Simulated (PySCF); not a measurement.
Molecule: `[C-]#[N+]CC#C`, C$_{4}$H$_{3}$N.

Cartesian coordinates in Å; atom numbers follow the order of the lines, from 1:
```xyz
8

C     2.672   -0.043    0.396
N     1.554   -0.364    0.241
C     0.205   -0.748    0.051
C    -0.703    0.386   -0.104
C    -1.472    1.309   -0.234
H    -0.110   -1.362    0.912
H     0.145   -1.397   -0.839
H    -2.153    2.132   -0.351
```

Spin–spin couplings on one PBE0-D3(BJ)/def2-SVP geometry, PySCF 2.14, gas phase, non-relativistic, equivalent pairs averaged; isotopes $^{13}$C, $^{1}$H, $^{15}$N; basis pcJ-1.

Task: How do the couplings (Hz) change with the functional? Times are CPU seconds on shared hosts with different chips, so compare them loosely.

Result: 
```tsv
functional	functions	$^{1}J$(C5,H8)	$^{1}J$(C4,C5)	$^{1}J$(C3,H6)	$^{1}J$(C3,C4)	$^{1}J$(N2,C3)	$^{1}J$(C1,N2)	$^{2}J$(C4,H8)	core-s
LDA	165	222.5	192.0	112.6	62.7	-8.0	2.9	48.4	5.8
PBE	165	258.0	206.2	137.6	76.2	-11.1	0.8	52.8	9.6
KT2	165	284.3	189.4	147.6	64.5	-5.2	8.7	57.2	9.7
B3LYP	165	278.9	219.8	150.8	86.5	-16.4	-7.1	54.3	14
PBE0	165	264.5	214.5	143.5	83.7	-15.9	-5.4	51.6	11
B97-2	165	254.3	212.6	135.9	82.5	-16.0	-7.4	49.1	11
BHandHLYP	165	296.4	238.5	164.3	99.8	-23.2	-16.1	51.4	12
CAM-B3LYP	165	274.2	219.2	148.6	85.6	-17.9	-8.8	54.9	14
``` Left out for a near triplet instability: HF/pcJ-1.

Hardware used for the timed runs behind this: one thread of Arm Neoverse V1 (where recorded). Some machines were shared with other jobs.
